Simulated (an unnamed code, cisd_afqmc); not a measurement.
System: HOCl, charge 0, singlet. HOCl (SMILES OCl).
B3LYP-D3(BJ)/def2-TZVP minimum from the unnamed code:
```
O
H 1 0.9686
Cl 1 1.7015 2 103.27
```
Charge 0, spin multiplicity 1.

Atomisation energy term by term, kcal/mol (programs: unnamed code, cisd_afqmc). Open shells are spin-unrestricted; no spin-orbit coupling. Cores are frozen in correlated methods. Rows without X2C or -DK are non-relativistic. The Monte Carlo rows (phaseless AFQMC, CISD trial, step 0.005/hartree) carry one-sigma bars that omit the constraint's bias. Outlying blocks are dropped, and bars are widened where a walk drifts. Over all cases where full CI ran beside it in this data, AFQMC minus full CI had a median of +0.1 mEh and passed +0.4 mEh in a tenth of the cases. CBS(X,Y): correlation extrapolated as X^-3, Hartree-Fock from the larger set (Q,5: extrapolated as (X+1)exp(-9√X)). A bracket is a step between two methods taken in the basis named. 'core' is core correlation in cc-pwCVTZ (1s frozen past Ne), 'X2C' scalar relativity in cc-pVTZ-DK, both at CCSD(T). For partners of very few electrons the exact lower level stands in for a higher one.

```json
[
 {"term": "Hartree-Fock", "basis": "CBS(cc-pV(Q+d)Z,cc-pV(5+d)Z)", "kcal/mol": "78.42"},
 {"term": "CCSD correlation", "basis": "CBS(cc-pV(Q+d)Z,cc-pV(5+d)Z)", "kcal/mol": "80.53"},
 {"term": "(T)", "basis": "CBS(cc-pV(Q+d)Z,cc-pV(5+d)Z)", "kcal/mol": "7.06"},
 {"term": "CCSDT(Q) - CCSD(T)", "basis": "cc-pV(T+d)Z", "kcal/mol": "0.26"},
 {"term": "CCSDTQ - CCSDT(Q)", "basis": "cc-pV(D+d)Z", "kcal/mol": "-0.06"},
 {"term": "core correlation", "basis": "cc-pwCVTZ", "kcal/mol": "0.43"},
 {"term": "scalar relativity", "basis": "X2C, cc-pVTZ-DK", "kcal/mol": "-0.31"},
 {"term": "minus zero-point energy", "basis": "B3LYP-D3(BJ)/def2-TZVP, harmonic", "kcal/mol": "-8.21"},
 {"term": "sum: D0", "basis": "", "kcal/mol": "158.1"}
]
```

The step beyond CCSD(T) by other levels: CCSDTQ in cc-pV(D+d)Z 0.51; AFQMC/CISD in cc-pV(D+d)Z 0.76 ± 0.16; CCSDT(Q) in cc-pV(D+d)Z 0.58; AFQMC/CISD in cc-pV(T+d)Z 0.48 ± 0.13 kcal/mol.
